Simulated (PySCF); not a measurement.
# 2-chlorothiazole: runs on many settings

Which settings matter for 2-chlorothiazole (`Clc1nccs1`)?

Programs: PySCF 2.14.0, with density-fitted response routines of our own. Each step states its level of theory. These are calculated values for one molecule in the gas phase, unless marked as measured. Atoms are numbered from 0 throughout.

## 1. The molecule as given

8 atoms, charge 0, multiplicity 1; geometry from: GFN2-xTB.

Bonds of the start (Å): Cl0–C1 1.69, C1–N2 1.28, N2–C3 1.35, C3–C4 1.36, C4–S5 1.72, S5–C1 1.76, C3–H6 1.07, C4–H7 1.07.

## 2. Nuclear shieldings: PBE0/pcSseg-1

What the job is given:

```
{"job": {"kind": "nmr", "xc": "PBE0", "basis": "pcSseg-1"}, "charge": 0, "multiplicity": 1}
Cl     2.943225     0.169365     0.487965
C      1.277184     0.097011     0.225412
N      0.648172    -0.970558    -0.101604
C     -0.677882    -0.740576    -0.247507
C     -1.076290     0.537421    -0.025173
S      0.269161     1.527523     0.390675
H     -1.312749    -1.562646    -0.520662
H     -2.061764     0.951872    -0.078189
```

With the program's defaults for keys left out, this is: GIAO PBE0/pcSseg-1 NMR shielding, non-relativistic, gas phase.

Command:

```sh
$ OMP_NUM_THREADS=1 python probes_run.py task.json out
```

The driver reads the jobs from task.json and runs them one after another.

The program printed:

```text
coarse grid: 8808 points
cycle   1  E = -1028.0233941136  dE =  1.242e+00  |g| = 4.171e-01  |ddm| = 3.058e+00
cycle   2  E = -1027.9182437042  dE =  1.052e-01  |g| = 8.060e-01  |ddm| = 1.015e+00
cycle   3  E = -1028.0654192048  dE = -1.472e-01  |g| = 5.059e-02  |ddm| = 7.109e-01
cycle   4  E = -1028.0658785912  dE = -4.594e-04  |g| = 3.203e-02  |ddm| = 9.836e-02
cycle   5  E = -1028.0660985544  dE = -2.200e-04  |g| = 1.250e-02  |ddm| = 4.359e-02
cycle   6  E = -1028.0661376913  dE = -3.914e-05  |g| = 3.869e-03  |ddm| = 1.598e-02
cycle   7  E = -1028.0661413582  dE = -3.667e-06  |g| = 1.048e-03  |ddm| = 4.833e-03
final grid: 78856 points
cycle   8  E = -1028.1022694792  dE = -1.868e-05  |g| = 7.601e-03  |ddm| = 2.279e-02
cycle   9  E = -1028.1022411802  dE =  2.830e-05  |g| = 1.255e-02  |ddm| = 2.051e-02
cycle  10  E = -1028.1022824339  dE = -4.125e-05  |g| = 1.841e-03  |ddm| = 1.490e-02
cycle  11  E = -1028.1022831917  dE = -7.577e-07  |g| = 4.969e-04  |ddm| = 1.938e-03
cycle  12  E = -1028.1022832497  dE = -5.801e-08  |g| = 7.635e-05  |ddm| = 4.925e-04
cycle  13  E = -1028.1022832509  dE = -1.237e-09  |g| = 2.933e-05  |ddm| = 1.182e-04
cycle  14  E = -1028.1022832512  dE = -2.497e-10  |g| = 8.214e-06  |ddm| = 4.365e-05
converged SCF energy = -1028.1022832512

GIAO shielding tensors (ppm)
atom      isotropic    diamagn.    paramagn.     s11        s22        s33       span
  0 Cl     678.035    1144.856    -466.822    399.742    649.485    984.876    585.133
  1 C       22.599     258.037    -235.438    -52.853     59.140     61.510    114.364
  2 N      -84.535     327.636    -412.171   -353.655    -99.660    199.710    553.365
  3 C       43.140     250.139    -206.999    -33.144     45.967    116.599    149.744
  4 C       57.391     260.118    -202.727    -25.261     64.729    132.706    157.966
  5 S      214.520    1055.180    -840.660    -39.514    317.697    365.379    404.893
  6 H       24.056      29.724      -5.669     20.575     23.855     27.737      7.163
  7 H       24.695      30.739      -6.044     22.097     24.399     27.588      5.491
```

It took 8 s on 1 thread of Arm Neoverse V2, shared host; peak memory 0.6 GiB.

The references, computed at this level on geometries of the same kind, shield at (ppm): 1H TMS 31.72, 13C TMS 186.9, 15N NH3 267.7, 33S CS2 504, 35Cl HCl 950. Their shielding less the atom's gives the shift. The references are single molecules in the gas phase, so shifts against H2O, NH3, PH3, H3PO4 or CFCl3 are not on the usual liquid scales and can be off by tens of ppm.

```csv
atoms,environment,σ (ppm),δ (ppm),δ scaled to CDCl3
C1,aromatic carbon bearing chlorine,22.6,164.3,154.1
C3,aromatic CH next to a ring nitrogen,43.1,143.8,138.4
C4,aromatic CH next to the ring sulfur,57.4,129.5,120.1
H6,hydrogen on an aromatic CH next to a ring nitrogen,24.06,7.66,7.33
H7,hydrogen on an aromatic CH next to the ring sulfur,24.69,7.02,6.73
Cl0,chlorine bonded to C,678,272,–
N2,pyridine-type nitrogen of an azole,-84.5,352.3,–
S5,aromatic ring sulfur,215,289,–
```

The scaled column applies a straight-line fit of computed shieldings to shifts measured in CDCl3, with any fitted terms for Cl, Br or S neighbours (root-mean-square error 0.16 ppm for H, 1.9 ppm for C).

Charges from the same density, by scheme (e):

```csv
atoms,Mulliken,IAO,Hirshfeld,ESP fit
Cl0,-0.02,0.04,0.00,-0.03
C1,0.01,-0.04,0.05,0.21
N2,-0.35,-0.28,-0.18,-0.40
C3,0.16,-0.06,-0.01,0.16
C4,-0.34,-0.34,-0.09,-0.33
S5,0.29,0.32,0.11,0.07
```

Mayer bond orders: Cl0–C1 1.04, C1–N2 1.65, N2–C3 1.27, C3–C4 1.57, C4–S5 1.17, S5–C1 1.08.

Ring of atoms C1, N2, C3, C4, S5: NICS(0) -12.5, NICS(1) -11.1, NICS(1)zz -25.5 ppm (means of both faces).

## 3. Excited states and response: PBE0/def2-SVPD

Same as in step 2 but for these lines:

```diff
@@ -1,2 +1,2 @@
-{"job": {"kind": "nmr", "xc": "PBE0", "basis": "pcSseg-1"}, "charge": 0, "multiplicity": 1}
+{"job": {"kind": "uv", "xc": "PBE0", "basis": "def2-SVPD", "nstates": 6, "ntriplets": 2}, "charge": 0, "multiplicity": 1}
 Cl     2.943225     0.169365     0.487965
```

With the program's defaults for keys left out, this is: TDDFT PBE0/def2-SVPD, vertical, gas phase, core orbitals frozen in the response.

The program printed:

```text
coarse grid: 8808 points
cycle   1  E = -1027.6461858661  dE =  1.189e+00  |g| = 3.973e-01  |ddm| = 5.518e+00
cycle   2  E = -1027.5431165458  dE =  1.031e-01  |g| = 7.817e-01  |ddm| = 2.249e+00
cycle   3  E = -1027.6859799316  dE = -1.429e-01  |g| = 4.735e-02  |ddm| = 1.540e+00
cycle   4  E = -1027.6864282223  dE = -4.483e-04  |g| = 2.847e-02  |ddm| = 1.393e-01
cycle   5  E = -1027.6866191007  dE = -1.909e-04  |g| = 1.222e-02  |ddm| = 6.824e-02
cycle   6  E = -1027.6866583872  dE = -3.929e-05  |g| = 3.410e-03  |ddm| = 2.809e-02
cycle   7  E = -1027.6866614368  dE = -3.050e-06  |g| = 9.548e-04  |ddm| = 7.418e-03
final grid: 78856 points
cycle   8  E = -1027.7895283470  dE = -1.160e-05  |g| = 7.603e-03  |ddm| = 7.070e-02
cycle   9  E = -1027.7894941209  dE =  3.423e-05  |g| = 1.328e-02  |ddm| = 3.971e-02
cycle  10  E = -1027.7895435436  dE = -4.942e-05  |g| = 1.723e-03  |ddm| = 2.865e-02
cycle  11  E = -1027.7895442800  dE = -7.364e-07  |g| = 3.113e-04  |ddm| = 3.313e-03
cycle  12  E = -1027.7895443052  dE = -2.516e-08  |g| = 7.525e-05  |ddm| = 8.084e-04
cycle  13  E = -1027.7895443066  dE = -1.392e-09  |g| = 2.760e-05  |ddm| = 2.115e-04
cycle  14  E = -1027.7895443068  dE = -2.290e-10  |g| = 9.912e-06  |ddm| = 6.748e-05
converged SCF energy = -1027.7895443068

Static polarisability (au): isotropic 71.238, principal 46.254 74.624 92.835

Singlet excitations
state   eV       nm        f      main configurations
  1   5.3487    231.8   0.13398   H->L 0.94
  2   5.5559    223.2   0.00024   H-1->L 0.97
  3   5.6051    221.2   0.00001   H->L+1 0.95
  4   6.3458    195.4   0.03585   H-2->L 0.75, H->L+3 0.16
  5   6.5615    189.0   0.00005   H->L+2 0.94
  6   6.7807    182.8   0.00011   H-2->L+1 0.93

Triplet excitations (Tamm-Dancoff, eV): 3.6071 5.0670
```

Run time: 9.2 s. Hardware: 1 thread of Arm Neoverse V2, shared host; peak memory 0.66 GiB.

The orbitals next to the gap, with their largest atomic shares:

```csv
orbital,eV,atoms
HOMO−3,-9.58,"Cl0 79 %, C1 8 %, S5 4 %"
HOMO−2,-8.70,"S5 44 %, N2 25 %, C4 12 %"
HOMO−1,-8.53,"N2 62 %, S5 13 %, C1 8 %"
HOMO,-7.31,"C4 24 %, C3 20 %, Cl0 18 %"
LUMO,-1.24,"S5 24 %, C1 23 %, C4 18 %"
LUMO+1,-0.25,"S5 58 %, C1 14 %, Cl0 11 %"
LUMO+2,0.52,"Cl0 47 %, S5 22 %, C1 13 %"
```

With each of the 6 states as a Gaussian band of 0.4 eV half-width at 1/e, the curve within the window shown has maxima at 232 nm (ε 5,400), 196 nm (ε 1,500) L/(mol cm). Beyond the last state computed it falls off for lack of states. The curve at chosen wavelengths:

| nm | ε (L/mol/cm) |
| --- | --- |
| 175 | 53 |
| 178 | 140 |
| 182 | 387 |
| 185 | 674 |
| 189 | 1106 |
| 192 | 1356 |
| 195 | 1464 |
| 199 | 1375 |
| 202 | 1215 |
| 206 | 1074 |
| 209 | 1155 |
| 212 | 1470 |
| 216 | 2263 |
| 219 | 3060 |
| 223 | 4173 |
| 226 | 4866 |
| 229 | 5307 |
| 233 | 5404 |
| 236 | 5119 |
| 240 | 4385 |
| 243 | 3689 |
| 246 | 2968 |
| 250 | 2084 |
| 253 | 1530 |
| 257 | 961 |
| 260 | 654 |

Ground-state properties from the same run:

```csv
property,computed
dipole moment (D),2.28
polarisability (Å³),10.56
HOMO–LUMO gap (eV),6.07
−ε(HOMO) (eV),7.31
```

## 4. J couplings: B97-D/6-31++G**

Same as in step 3 but for these lines:

```diff
@@ -1,2 +1,2 @@
-{"job": {"kind": "uv", "xc": "PBE0", "basis": "def2-SVPD", "nstates": 6, "ntriplets": 2}, "charge": 0, "multiplicity": 1}
+{"job": {"kind": "j", "xc": "B97-D", "basis": "6-31++G**"}, "charge": 0, "multiplicity": 1}
 Cl     2.943225     0.169365     0.487965
```

Level: B97-D/6-31++G** indirect spin-spin coupling, non-relativistic, gas phase.

The program printed:

```text
coarse grid: 8808 points
cycle   1  E = -1028.5499395504  dE =  1.062e+00  |g| = 4.502e-01  |ddm| = 4.064e+00
cycle   2  E = -1028.2389844513  dE =  3.110e-01  |g| = 1.183e+00  |ddm| = 3.640e+00
cycle   3  E = -1028.5973926237  dE = -3.584e-01  |g| = 1.381e-01  |ddm| = 2.906e+00
cycle   4  E = -1028.6021848851  dE = -4.792e-03  |g| = 6.223e-02  |ddm| = 3.776e-01
cycle   5  E = -1028.6026976343  dE = -5.127e-04  |g| = 4.301e-02  |ddm| = 1.613e-01
cycle   6  E = -1028.6032429638  dE = -5.453e-04  |g| = 6.843e-03  |ddm| = 7.986e-02
cycle   7  E = -1028.6032569072  dE = -1.394e-05  |g| = 2.611e-03  |ddm| = 2.152e-02
cycle   8  E = -1028.6032587859  dE = -1.879e-06  |g| = 4.263e-04  |ddm| = 5.378e-03
final grid: 78856 points
cycle   9  E = -1028.5191169582  dE = -1.253e-05  |g| = 1.120e-02  |ddm| = 1.043e-01
cycle  10  E = -1028.5189743945  dE =  1.426e-04  |g| = 2.456e-02  |ddm| = 6.608e-02
cycle  11  E = -1028.5191468752  dE = -1.725e-04  |g| = 4.787e-03  |ddm| = 5.562e-02
cycle  12  E = -1028.5191530236  dE = -6.148e-06  |g| = 8.393e-04  |ddm| = 9.828e-03
cycle  13  E = -1028.5191532065  dE = -1.828e-07  |g| = 1.869e-04  |ddm| = 1.976e-03
cycle  14  E = -1028.5191532143  dE = -7.805e-09  |g| = 8.655e-05  |ddm| = 4.371e-04
cycle  15  E = -1028.5191532159  dE = -1.609e-09  |g| = 3.940e-05  |ddm| = 1.712e-04
cycle  16  E = -1028.5191532163  dE = -4.775e-10  |g| = 5.359e-06  |ddm| = 7.075e-05
converged SCF energy = -1028.5191532163

Indirect spin-spin couplings (Hz)
  i      j    bonds     total        FC       PSO       DSO        SD
  1 C    2 N    1    -11.677   -14.603     4.113    -0.135    -1.051
  1 C    3 C    2     -1.482    -1.743     0.542     0.027    -0.308
  1 C    4 C    2     10.896     9.838    -0.537     0.064     1.530
  1 C    5 S    1    -15.812   -11.018    -5.345     0.068     0.482
  1 C    6 H    3     17.590    17.564     0.572    -0.545    -0.001
  1 C    7 H    3      7.024     7.259     0.206    -0.474     0.033
  2 N    3 C    1     -9.819   -12.353     2.906    -0.113    -0.259
  2 N    4 C    2      1.270     0.880     0.132     0.003     0.256
  2 N    5 S    2      2.487     0.634     1.857     0.004    -0.008
  2 N    6 H    2     -8.164    -8.735     0.494     0.101    -0.025
  2 N    7 H    3     -0.905    -1.155     0.014     0.230     0.006
  3 C    4 C    1     79.028    83.090    -6.334     0.273     1.999
  3 C    5 S    2      1.878     1.373    -0.147    -0.005     0.655
  3 C    6 H    1    190.040   188.500    -0.002     1.029     0.513
  3 C    7 H    2      1.276     2.566    -0.793    -0.405    -0.091
  4 C    5 S    1     -7.943    -3.573    -4.607     0.047     0.190
  4 C    6 H    2     12.404    13.517    -0.658    -0.398    -0.058
  4 C    7 H    1    183.574   182.050    -0.116     0.993     0.646
  5 S    6 H    3      0.720     0.920    -0.074    -0.155     0.029
  5 S    7 H    2      8.144     9.111    -0.892    -0.083     0.008
  6 H    7 H    3      3.227     3.733     0.642    -0.973    -0.175
```

Run time: 17 s. Hardware: 1 thread of Arm Neoverse V2, shared host.

This basis has no tight s functions, so the Fermi-contact terms are rough.

A choice of the couplings up to four bonds, sorted by the number of bonds; isotopes 13C, 1H, 15N, 33S:

```csv
pair,bonds,J (Hz),Fermi contact (Hz),dihedral (°)
C3–H6,1,190.0,188.5,–
C4–H7,1,183.6,182.1,–
C3–C4,1,79.0,83.1,–
C1–S5,1,-15.8,-11.0,–
C1–N2,1,-11.7,-14.6,–
N2–C3,1,-9.8,-12.4,–
C4–S5,1,-7.9,-3.6,–
C4–H6,2,12.4,13.5,–
C1–C4,2,10.9,9.8,–
N2–H6,2,-8.2,-8.7,–
S5–H7,2,8.1,9.1,–
N2–S5,2,2.5,0.6,–
C3–S5,2,1.9,1.4,–
C1–C3,2,-1.5,-1.7,–
C3–H7,2,1.3,2.6,–
N2–C4,2,1.3,0.9,–
C1–H6,3,17.6,17.6,-180
C1–H7,3,7.0,7.3,180
H6–H7,3,3.2,3.7,0
```

The response was solved for the nuclei of C, H, N, S alone, so couplings that need other nuclei can be missing.

Quadrupole couplings from the field gradients of the same density:

```csv
atom,isotope,eQq/h (MHz),η
Cl0,35Cl,-71.0,0.10
S5,33S,-26.4,0.81
N2,14N,-3.765,0.06
```

Shifts (PBE0/pcSseg-1, scaled to CDCl3) and these couplings together give the proton spectrum at 400 MHz below. Couplings to quadrupolar nuclei are left out.

1H NMR δ 7.33 (d, J = 3.2 Hz, 1H), 6.73 (d, J = 3.2 Hz, 1H).

## 5. TDDFT and polarisability: revPBE/def2-SVPD

Same as in step 4 but for these lines:

```diff
@@ -1,2 +1,2 @@
-{"job": {"kind": "j", "xc": "B97-D", "basis": "6-31++G**"}, "charge": 0, "multiplicity": 1}
+{"job": {"kind": "uv", "xc": "revPBE", "basis": "def2-SVPD", "nstates": 12, "ntriplets": 5, "tda": true}, "charge": 0, "multiplicity": 1}
 Cl     2.943225     0.169365     0.487965
```

Level: TDA revPBE/def2-SVPD, vertical, gas phase, core orbitals frozen in the response.

The program printed:

```text
coarse grid: 8808 points
cycle   1  E = -1027.8968096984  dE =  1.005e+00  |g| = 4.376e-01  |ddm| = 5.845e+00
cycle   2  E = -1027.5456800668  dE =  3.511e-01  |g| = 1.236e+00  |ddm| = 3.697e+00
cycle   3  E = -1027.9425488830  dE = -3.969e-01  |g| = 1.242e-01  |ddm| = 2.910e+00
cycle   4  E = -1027.9455158786  dE = -2.967e-03  |g| = 7.329e-02  |ddm| = 3.130e-01
cycle   5  E = -1027.9464101949  dE = -8.943e-04  |g| = 4.146e-02  |ddm| = 1.861e-01
cycle   6  E = -1027.9468930838  dE = -4.829e-04  |g| = 1.110e-02  |ddm| = 8.387e-02
cycle   7  E = -1027.9469301476  dE = -3.706e-05  |g| = 2.505e-03  |ddm| = 2.373e-02
cycle   8  E = -1027.9469316362  dE = -1.489e-06  |g| = 4.516e-04  |ddm| = 4.576e-03
final grid: 78856 points
cycle   9  E = -1028.0789417281  dE = -2.946e-06  |g| = 1.255e-02  |ddm| = 1.142e-01
cycle  10  E = -1028.0787278372  dE =  2.139e-04  |g| = 2.916e-02  |ddm| = 7.544e-02
cycle  11  E = -1028.0789775929  dE = -2.498e-04  |g| = 5.603e-03  |ddm| = 6.464e-02
cycle  12  E = -1028.0789859101  dE = -8.317e-06  |g| = 9.920e-04  |ddm| = 1.103e-02
cycle  13  E = -1028.0789862053  dE = -2.953e-07  |g| = 2.453e-04  |ddm| = 2.550e-03
cycle  14  E = -1028.0789862224  dE = -1.701e-08  |g| = 1.098e-04  |ddm| = 5.955e-04
cycle  15  E = -1028.0789862252  dE = -2.872e-09  |g| = 4.508e-05  |ddm| = 2.426e-04
cycle  16  E = -1028.0789862257  dE = -4.945e-10  |g| = 8.635e-06  |ddm| = 7.481e-05
converged SCF energy = -1028.0789862257

Static polarisability (au): isotropic 73.677, principal 47.127 77.163 96.740

Singlet excitations
state   eV       nm        f      main configurations
  1   5.0562    245.2   0.00011   H-1->L 0.97
  2   5.1947    238.7   0.00001   H->L+1 0.98
  3   5.2928    234.3   0.13001   H->L 0.81, H-1->L+1 0.09
  4   5.9614    208.0   0.07735   H-1->L+1 0.47, H-2->L 0.36
  5   5.9823    207.3   0.00000   H->L+2 0.97
  6   6.0857    203.7   0.00032   H-3->L 0.98
  7   6.2157    199.5   0.03181   H->L+3 0.39, H-1->L+1 0.31, H-2->L 0.18
  8   6.2716    197.7   0.00309   H->L+4 1.00
  9   6.4495    192.2   0.00021   H-2->L+1 0.99
 10   6.6795    185.6   0.00770   H-1->L+2 0.86
 11   6.9494    178.4   0.00635   H->L+5 0.97
 12   7.0179    176.7   0.00433   H-1->L+3 0.89

Triplet excitations (Tamm-Dancoff, eV): 3.5835 4.7020 4.8829 4.9992 5.3506
```

Wall time 13 s (1 thread of Arm Neoverse V2, shared host).

Key values: HOMO -6.19 eV, LUMO -2.03 eV; lowest singlet 5.06 eV.

## 6. Shielding tensors: B97-D/def2-TZVP

What the job is given:

```
{"job": {"kind": "nmr", "xc": "B97-D", "basis": "def2-TZVP", "pop": true, "gauge": [0, 0, 50], "scf": {"max_cycle": 66}}, "charge": 0, "multiplicity": 1}
Cl     3.826192     0.220174     0.634354
C      1.660339     0.126114     0.293036
N      0.842624    -1.261725    -0.132085
C     -0.881247    -0.962749    -0.321759
C     -1.399177     0.698647    -0.032725
S      0.349909     1.985780     0.507878
H     -1.706574    -2.031440    -0.676861
H     -2.680293     1.237434    -0.101646
```

With the program's defaults for keys left out, this is: common gauge origin B97-D/def2-TZVP NMR shielding, non-relativistic, gas phase.

The program printed:

```text
final grid: 78856 points
cycle   1  E = -1028.0654941330  dE = -3.713e-01  |g| = 6.553e-01  |ddm| = 2.137e+00
cycle   2  E = -1025.7932616869  dE =  2.272e+00  |g| = 2.915e+00  |ddm| = 2.132e+00
cycle   3  E = -1028.1337857411  dE = -2.341e+00  |g| = 4.943e-01  |ddm| = 1.659e+00
cycle   4  E = -1027.9829688163  dE =  1.508e-01  |g| = 8.168e-01  |ddm| = 8.886e-01
cycle   5  E = -1028.2009175996  dE = -2.179e-01  |g| = 1.248e-01  |ddm| = 6.258e-01
cycle   6  E = -1028.2033622663  dE = -2.445e-03  |g| = 8.213e-02  |ddm| = 1.482e-01
cycle   7  E = -1028.2051312565  dE = -1.769e-03  |g| = 3.976e-02  |ddm| = 7.480e-02
cycle   8  E = -1028.2054621435  dE = -3.309e-04  |g| = 2.200e-02  |ddm| = 3.956e-02
cycle   9  E = -1028.2056066534  dE = -1.445e-04  |g| = 6.176e-03  |ddm| = 1.568e-02
cycle  10  E = -1028.2056122437  dE = -5.590e-06  |g| = 3.925e-03  |ddm| = 6.548e-03
cycle  11  E = -1028.2056176854  dE = -5.442e-06  |g| = 8.690e-04  |ddm| = 4.013e-03
cycle  12  E = -1028.2056179562  dE = -2.709e-07  |g| = 2.414e-04  |ddm| = 8.312e-04
cycle  13  E = -1028.2056179661  dE = -9.864e-09  |g| = 1.448e-04  |ddm| = 1.982e-04
cycle  14  E = -1028.2056179722  dE = -6.078e-09  |g| = 4.356e-05  |ddm| = 1.436e-04
cycle  15  E = -1028.2056179721  dE =  8.095e-11  |g| = 4.723e-05  |ddm| = 6.297e-05
cycle  16  E = -1028.2056179719  dE =  1.328e-10  |g| = 5.472e-05  |ddm| = 6.252e-05
cycle  17  E = -1028.2056179728  dE = -8.888e-10  |g| = 8.832e-06  |ddm| = 3.699e-05
converged SCF energy = -1028.2056179728

GIAO shielding tensors (ppm)
atom      isotropic    diamagn.    paramagn.     s11        s22        s33       span
  0 Cl    -825.408    1343.267   -2168.674  -1982.745  -1434.079    940.601   2923.346
  1 C     -161.740     496.289    -658.029   -417.099   -211.338    143.217    560.315
  2 N     -687.370      11.474    -698.845  -1372.725  -1139.304    449.918   1822.643
  3 C     -287.813    -142.319    -145.494   -741.085   -411.548    289.195   1030.279
  4 C     -241.498     139.875    -381.372   -774.499   -374.131    424.137   1198.637
  5 S    -1246.857    1420.722   -2667.579  -2615.584   -964.365   -160.621   2454.964
  6 H     -157.710    -737.829     580.120   -596.814   -268.770    392.456    989.270
  7 H      -56.570    -216.337     159.767   -581.836   -108.381    520.508   1102.344
```

It took 22 s on 1 thread of Arm Neoverse V2, shared host; peak memory 0.63 GiB.

It converged, yet the result is unsound: all coordinates were scaled by 1.3; a common gauge origin replaces GIAOs, so the shieldings depend on where the origin lies. Its HOMO lies at -6.01 eV, against -7.32 eV in step 2 (PBE0/pcSseg-1), a different level, so the two don't compare directly.

## 7. Run by run: electronic excitations

Excitations and ground-state properties, with basis size and wall time:

```csv
run,lowest singlet (eV),brightest (eV),f,gap (eV),α (Å³),μ (D),functions,time
PBE0/def2-SVPD,5.35,5.35,0.134,6.07,10.56,2.28,150,9.2 s
revPBE/def2-SVPD,5.06,5.29,0.130,4.16,10.92,2.16,150,13 s
```

## 8. Summary of results

| quantity | value |
| --- | --- |
| 13C shifts against TMS (PBE0/pcSseg-1) | 164.3, 143.8, 129.5 ppm |
| 1H shifts against TMS (PBE0/pcSseg-1) | 7.66, 7.02 ppm |
| 35Cl shifts against HCl (PBE0/pcSseg-1) | 272 ppm |
| 15N shifts against NH3 (PBE0/pcSseg-1) | 352.3 ppm |
| 33S shifts against CS2 (PBE0/pcSseg-1) | 289 ppm |
| lowest singlet (PBE0/def2-SVPD) | 5.35 eV (232 nm), f = 0.134 |
| lowest triplet | 3.61 eV |
| largest coupling of the table (B97-D/6-31++G**) | 1J(C,H) C3–H6, 190.0 Hz |
| range of the lowest singlet | 5.06 to 5.35 eV |
| property runs in this session | 5, of which 0 failed and 1 gave unsound results |

In words: Single values in the summary come from the first run of each kind that ended normally (PBE0/pcSseg-1; PBE0/def2-SVPD; B97-D/6-31++G**), which need not be the best level. At PBE0/pcSseg-1: The largest span, 585 ppm, is at Cl0, where the paramagnetic term is -467 ppm. NICS(1)zz of -25 ppm above the planar ring from C1 marks a diatropic (aromatic) ring current. The first singlet state (HOMO→LUMO 0.94) lies at 5.35 eV and is bright. The lowest triplet lies 1.74 eV below the lowest singlet (triplets in Tamm-Dancoff, singlets in full TDDFT). In the run at B97-D/6-31++G**, the largest coupling of the table is C3–H6, 190.0 Hz, of which the Fermi-contact term gives 188.5 Hz. The lowest singlet runs from 5.06 eV (revPBE/def2-SVPD) to 5.35 eV (PBE0/def2-SVPD), while the orbital gap spans 4.16 to 6.07 eV: the excitation energy moves far less from run to run than the orbital gap does. The lowest state need not be the same one in every run. The runs solved for a few states only, so the brightest column depends on that window. Couplings from bases without tight functions are rough.
